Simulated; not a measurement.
Breaking the N1–H2 bond in NH3 (SMILES N) (multiplicity 1 held, fragments rigid). Energies count from the point at 1.014 Å.
Geometry at that point (charge 0, multiplicity 1):
```csv
atom,x (Å),y (Å),z (Å)
N,0.0004,-0.0009,0.1116
H,-0.5856,-0.7374,-0.2646
H,-0.3489,0.8782,-0.2523
H,0.9319,-0.1345,-0.2646
```

Signs of static correlation in cc-pVTZ, with CASSCF(2,2), from runs.

```csv
R (Å),T1 of restricted CCSD,⟨S²⟩ of UHF,largest double amplitude of restricted CCSD,weight of the CASSCF reference in MRCISD,CASSCF natural occupations
0.811,0.006,0.000,0.037,0.943,1.99 0.01
0.912,0.006,0.000,0.038,0.942,1.99 0.01
1.014,0.006,0.000,0.037,0.942,1.98 0.02
1.115,0.007,0.000,0.031,0.941,1.97 0.03
1.216,0.008,0.000,0.039,0.940,1.96 0.04
1.368,0.010,0.000,0.039,0.940,1.93 0.07
1.520,0.013,0.210,0.061,0.940,1.89 0.11
1.774,0.020,0.709,0.178,0.941,1.78 0.22
2.027,0.031,0.890,0.321,0.942,1.62 0.38
2.331,___,0.966,0.477,0.943,1.42 0.58
2.737,0.062,0.997,___,0.944,1.23 0.77
3.243,0.074,1.006,0.776,0.944,1.11 0.89
```

**Question.** Complete the blanks.

**Answer.** 
- 2.331, T1 of restricted CCSD: 0.046
- 2.737, largest double amplitude of restricted CCSD: 0.643

Doubts at one or more of the structures used: a restricted determinant that unrestricted orbitals would lower (R-CCSD(T)/cc-pVTZ); other coupled-cluster roots lie near (R-CCSD(T)/cc-pVTZ); T1 above 0.05 (R-CCSD(T)/cc-pVTZ, U-CCSD(T)/cc-pVTZ); a spin-contaminated determinant (U-CCSD(T)/cc-pVTZ).
